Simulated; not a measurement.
Nudged elastic band run: CH5OSi, charge -1

Input file:

```yaml
crystal:
  periodic: [false, false, false]
  atoms:
    - { symbol: C, position_ang: [-0.558045, 0.786296, -0.492017] }
    - { symbol: Si, position_ang: [0.980421, -0.426387, -0.175215] }
    - { symbol: O, position_ang: [0.19, -1.593055, 0.942089] }
    - { symbol: H, position_ang: [-1.269285, 0.372642, -1.244864] }
    - { symbol: H, position_ang: [-0.20578, 1.768409, -0.887868] }
    - { symbol: H, position_ang: [-1.145611, 0.989594, 0.434948] }
    - { symbol: H, position_ang: [1.613775, 0.547506, 0.900477] }
    - { symbol: H, position_ang: [0.394535, -2.444995, 0.522449] }
total_charge: -1
basis:
  gaussian: { orbitals: def2-SVP }
hamiltonian:
  xc: pbe
neb:
  order_check: false
  images: 5
  f_tol: 0.2
  max_iterations: 60
  final_atoms:
    - { symbol: C, position_ang: [-0.52189199, 0.68103586, -0.47544638] }
    - { symbol: Si, position_ang: [1.1680642, -0.37828988, -0.37250319] }
    - { symbol: O, position_ang: [0.47861069, -1.85187395, 0.36552433] }
    - { symbol: H, position_ang: [-1.17629816, 0.3107903, -1.29923232] }
    - { symbol: H, position_ang: [-0.32115704, 1.75910862, -0.68527785] }
    - { symbol: H, position_ang: [-1.13767681, 0.64441979, 0.45950357] }
    - { symbol: H, position_ang: [1.64858863, 0.40584724, 0.93885815] }
    - { symbol: H, position_ang: [-0.13822953, -1.57102797, 1.06857269] }
  initial_path:
    images:
      - { positions_ang: [[-0.558045, 0.786296, -0.492017], [0.980421, -0.426387, -0.175215], [0.19, -1.593055, 0.942089], [-1.269285, 0.372642, -1.244864], [-0.20578, 1.768409, -0.887868], [-1.145611, 0.989594, 0.434948], [1.613775, 0.547506, 0.900477], [0.394535, -2.444995, 0.522449]] }
      - { positions_ang: [[-0.55694732, 0.7646772, -0.48669836], [0.99830626, -0.39665546, -0.24155766], [0.23901091, -1.66351019, 0.72137061], [-1.24441138, 0.37940052, -1.26318832], [-0.22898434, 1.7654902, -0.82170243], [-1.15489311, 0.9014729, 0.43346152], [1.62443859, 0.44506567, 0.90565913], [0.32349039, -2.19593083, 0.75265451]] }
      - { positions_ang: [[-0.55584965, 0.74305839, -0.48137972], [1.01619152, -0.36692392, -0.30790032], [0.28802183, -1.73396537, 0.50065223], [-1.21953776, 0.38615903, -1.28151263], [-0.25218868, 1.7625714, -0.75553687], [-1.16417522, 0.8133518, 0.43197503], [1.63510218, 0.34262533, 0.91084126], [0.25244578, -1.94686666, 0.98286001]] }
      - { positions_ang: [[-0.55475197, 0.72143959, -0.47606107], [1.03407678, -0.33719239, -0.37424298], [0.33703274, -1.80442056, 0.27993384], [-1.19466413, 0.39291755, -1.29983695], [-0.27539302, 1.7596526, -0.6893713], [-1.17345733, 0.7252307, 0.43048855], [1.64576576, 0.240185, 0.9160234], [0.18140117, -1.69780248, 1.21306552]] }
      - { positions_ang: [[-0.54379865, 0.70797168, -0.47585618], [1.07873925, -0.35089155, -0.37366305], [0.38422539, -1.82023835, 0.308464], [-1.18854214, 0.3655418, -1.2996354], [-0.29064769, 1.75947127, -0.68800682], [-1.16153049, 0.69829373, 0.44016022], [1.64670672, 0.29540574, 0.92363498], [0.0748576, -1.65554431, 1.16490125]] }
      - { positions_ang: [[-0.53284532, 0.69450377, -0.47565128], [1.12340173, -0.36459072, -0.37308312], [0.43141804, -1.83605615, 0.33699417], [-1.18242015, 0.33816605, -1.29943386], [-0.30590237, 1.75928995, -0.68664233], [-1.14960365, 0.67135676, 0.44983189], [1.64764768, 0.35062649, 0.93124657], [-0.03168597, -1.61328614, 1.11673697]] }
      - { positions_ang: [[-0.52189199, 0.68103586, -0.47544638], [1.1680642, -0.37828988, -0.37250319], [0.47861069, -1.85187395, 0.36552433], [-1.17629816, 0.3107903, -1.29923232], [-0.32115704, 1.75910862, -0.68527785], [-1.13767681, 0.64441979, 0.45950357], [1.64858863, 0.40584724, 0.93885815], [-0.13822953, -1.57102797, 1.06857269]] }
```

Launched with:

```bash
$ dft run input.yaml --threads 1 --pin off --max-ram 2048MiB --backend cpu --events-out ev --progress --plain --runs-dir out
```

Output, in part (warnings, iteration lines, the closing report on the highest movable image, with atoms numbered from 0):

```
NEB end point (image 0): max|allowed force component| = 5.238e-3 eV/Å (the criterion of neb.relax_end_points is 4.000e-2)
NEB end point (image 6): max|allowed force component| = 1.481e-2 eV/Å (the criterion of neb.relax_end_points is 4.000e-2)
NEB iter   1: max|band force component| = 1.141e2 eV/Å  barrier→ = 17.7153 eV  barrier← = 17.6829 eV  Δτ_max = 0.1991 Å  (172 SCF iters)
NEB iter   2: max|band force component| = 5.158e1 eV/Å  barrier→ = 7.2783 eV  barrier← = 7.2459 eV  Δτ_max = 0.2000 Å  (146 SCF iters)
NEB iter   3: max|band force component| = 2.817e1 eV/Å  barrier→ = 3.1624 eV  barrier← = 3.1300 eV  Δτ_max = 0.1971 Å  (142 SCF iters)
NEB iter   4: max|band force component| = 1.223e1 eV/Å  barrier→ = 1.0885 eV  barrier← = 1.0561 eV  Δτ_max = 0.1909 Å  (145 SCF iters)
NEB iter   5: max|band force component| = 6.047e0 eV/Å  barrier→ = 0.4707 eV  barrier← = 0.4382 eV  Δτ_max = 0.1889 Å  (151 SCF iters)
NEB iter   6: max|band force component| = 1.938e0 eV/Å  barrier→ = 0.3809 eV  barrier← = 0.3484 eV  Δτ_max = 0.0966 Å  (143 SCF iters)
NEB iter   7: max|band force component| = 9.297e-1 eV/Å  barrier→ = 0.1997 eV  barrier← = 0.1672 eV  Δτ_max = 0.0965 Å  (139 SCF iters)
NEB iter   8: max|band force component| = 1.117e0 eV/Å  barrier→ = 0.2380 eV  barrier← = 0.2055 eV  Δτ_max = 0.0481 Å  (138 SCF iters)
NEB iter   9: max|band force component| = 7.230e-1 eV/Å  barrier→ = 0.1463 eV  barrier← = 0.1138 eV  Δτ_max = 0.0481 Å  (139 SCF iters)
NEB iter  10: max|band force component| = 4.231e-1 eV/Å  barrier→ = 0.1511 eV  barrier← = 0.1186 eV  CI = image 3  Δτ_max = 0.0947 Å  (134 SCF iters)
NEB iter  11: max|band force component| = 3.398e-1 eV/Å  barrier→ = 0.1560 eV  barrier← = 0.1236 eV  CI = image 3  Δτ_max = 0.0511 Å  (137 SCF iters)
NEB iter  12: max|band force component| = 1.722e-1 eV/Å  barrier→ = 0.1545 eV  barrier← = 0.1221 eV  CI = image 3  Δτ_max = 0.0000 Å  (266 SCF iters)
Total energy: -11030.53998723 eV, -405.3648677621 hartree
Atom 0 at    -0.562848     0.799404    -0.529858 Å, force     0.010325    -0.001103    -0.015496 eV/Å
Atom 1 at     0.974386    -0.445373    -0.361903 Å, force     0.005598     0.020038    -0.002673 eV/Å
Atom 2 at     0.088205    -1.794359     0.444739 Å, force    -0.036786    -0.010947    -0.025203 eV/Å
Atom 3 at    -1.224784     0.504570    -1.376606 Å, force    -0.020609     0.003076    -0.005061 eV/Å
Atom 4 at    -0.213533     1.836135    -0.747426 Å, force     0.008304     0.006727    -0.003386 eV/Å
Atom 5 at    -1.195825     0.830759     0.387987 Å, force    -0.008533     0.001252     0.004129 eV/Å
Atom 6 at     1.524080     0.291588     0.951339 Å, force     0.000164    -0.016738     0.012399 eV/Å
Atom 7 at     0.610328    -2.022715     1.231727 Å, force     0.041536    -0.002306     0.035289 eV/Å
Dipole moment:    -0.349804    -0.030465     0.286127 e Å
```

The forces met the threshold. The threshold of 0.2 eV/Å is loose, so the images may lie well off the minimum-energy path. Another band between the same ends (5 images) ends at a top of the same energy, where a vibrational analysis finds 1 clearly imaginary mode. Limits of this set-up: an anion without diffuse functions, the dipole of an ion depends on the origin.

Final band (atoms are numbered from 1 in the order of the input):

```csv
image,path coordinate (Å),energy (kJ/mol),dihedral H7–Si2–O3–H8 (°)
0,0.00,0.0,-138
1,0.41,2.7,-104
2,0.81,10.0,-71
3,1.22,14.9,-35
4,1.61,10.3,2
5,2.01,5.0,30
6,2.41,3.1,51
```

Time of the run: 4.8 min on 1 CPU thread of a shared host.
